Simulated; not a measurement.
**r2SCAN/3-21G run of [AlH4]− (SMILES [H][Al-]([H])([H])[H])**

Aim: the energy change on altering one bond length of [AlH4]− at r2SCAN/3-21G, from 2 runs. 

Program for the calculation: unnamed code.

6 further runs of the same task are left out: 6 that didn't finish.

## 1. The system as given

[AlH4]−: 5 atoms, total charge -1, spin state singlet. As SMILES, `[H][Al-]([H])([H])[H]`. The shape comes from GFN2-xTB, which is rough for such elements, and wasn't checked as a minimum.

Bond lengths: Al1–H2 1.627 Å, Al1–H3 1.628 Å, Al1–H4 1.628 Å, Al1–H5 1.628 Å. Angles: H2–Al1–H3 109.3°, H2–Al1–H4 109.4°, H2–Al1–H5 109.6°, H3–Al1–H4 109.3°, H3–Al1–H5 109.5°, H4–Al1–H5 109.6°.

## 2. The energy at r2SCAN/3-21G

Input file in.yaml:

```yaml
basis:
  gaussian: {orbitals: 3-21G.json}
crystal:
  periodic: [false, false, false]
  atoms:
    - {symbol: Al, position_ang: [-0.001450, -0.001080, -0.000010]}
    - {symbol: H, position_ang: [0.012860, -0.019320, 1.627070]}
    - {symbol: H, position_ang: [1.530040, 0.013000, -0.552880]}
    - {symbol: H, position_ang: [-0.773910, 1.334120, -0.520140]}
    - {symbol: H, position_ang: [-0.767540, -1.326720, -0.554050]}
total_charge: -1
hamiltonian: {xc: r2scan}
accuracy: high
```

The basis set 3-21G is read from a file made from the Basis Set Exchange's data (not shown).

Started as:

```sh
dft run in.yaml --threads 1 --pin off --max-ram 2610MiB --events-out events.jsonl --progress --plain --runs-dir runs
```

Standard output:

```text
Warning: RAYON_NUM_THREADS=1 ignored (pool sized by the plan → 1); use --threads N
Functional definition: r2SCAN
  name "r2SCAN"
  parameter k0 = 0.174
  parameter k1 = 0.065
  parameter a1 = 4.9479
  exchange = r2scan_x(k0 = k0, k1 = k1, a1 = a1)
  correlation = r2scan_c
425 factors; integrals over basis functions are off by at most 2.7e-9 eV
mean field evaluation 1: about -6623.6890 eV, gradient 8.5e0 eV
mean field evaluation 2: about -6623.8997 eV, gradient 4.4e0 eV
mean field evaluation 4: about -6623.9795 eV, gradient 1.4e-2 eV
mean field evaluation 8: about -6623.9747 eV, gradient 1.7e-4 eV
mean field -6623.97473978 eV, -243.4265817955 hartree, gradient 4.0e-8 eV, S^2 0.000000; 0 other end points of the search recorded, 0 dependent functions left out
reference -6623.97474065 eV, -243.4265818277 hartree; 9, 9 occupied and 12, 12 virtual orbitals, 425 factors
Total energy: -6623.97474065 eV, -243.4265818277 hartree
```

It took 1.9 s on 1 thread of Arm Neoverse V1, shared host; peak memory 0.12 GiB.

## 3. The distorted shape, same level

Input file run.yaml:

```yaml
crystal:
  periodic: [false, false, false]
  atoms:
    - {symbol: Al, position_ang: [-0.005028, 0.003480, -0.406824]}
    - {symbol: H, position_ang: [0.012860, -0.019320, 1.627070]}
    - {symbol: H, position_ang: [1.526462, 0.017560, -0.959694]}
    - {symbol: H, position_ang: [-0.777488, 1.338680, -0.926954]}
    - {symbol: H, position_ang: [-0.771118, -1.322160, -0.960864]}
basis:
  gaussian:
    orbitals: 3-21G.json
total_charge: -1
hamiltonian:
  xc: r2scan
accuracy: high
```

The basis set 3-21G is read from a file made from the Basis Set Exchange's data (not shown).

Started as:

```sh
dft run run.yaml --threads 1 --pin off --max-ram 2610MiB --events-out events.jsonl --progress --plain --runs-dir runs
```

Standard output (excerpt; [...] marks lines left out):

```text
Warning: RAYON_NUM_THREADS=1 ignored (pool sized by the plan → 1); use --threads N
[... 7 set-up lines as earlier in the session ...]
422 factors; integrals over basis functions are off by at most 3.1e-9 eV
mean field evaluation 1: about -6623.1734 eV, gradient 9.4e0 eV
mean field evaluation 2: about -6623.3425 eV, gradient 6.6e0 eV
mean field evaluation 4: about -6623.5580 eV, gradient 1.5e-1 eV
mean field evaluation 8: about -6623.5530 eV, gradient 2.9e-3 eV
mean field -6623.55300928 eV, -243.4110834855 hartree, gradient 4.4e-8 eV, S^2 0.000000; 0 other end points of the search recorded, 0 dependent functions left out
reference -6623.55301016 eV, -243.4110835181 hartree; 9, 9 occupied and 12, 12 virtual orbitals, 422 factors
Total energy: -6623.55301016 eV, -243.4110835181 hartree
```

Run time: 1.9 s. Hardware: 1 thread of Arm Neoverse V1, shared host; peak memory 0.12 GiB.

## 4. Summary of results

At r2SCAN/3-21G:

```
                                                          quantity          value
                                         first shape: total energy  -243.42658 Eh
                                     distorted shape: total energy  -243.41108 Eh
energy change with the Al1–H2 bond stretched from 1.627 to 2.034 Å       0.422 eV
```

What this shows: With the Al1–H2 bond stretched from 1.627 to 2.034 Å the energy rises by 0.42 eV (9.7 kcal/mol). The first shape isn't relaxed at this level, so the change isn't measured from a minimum.
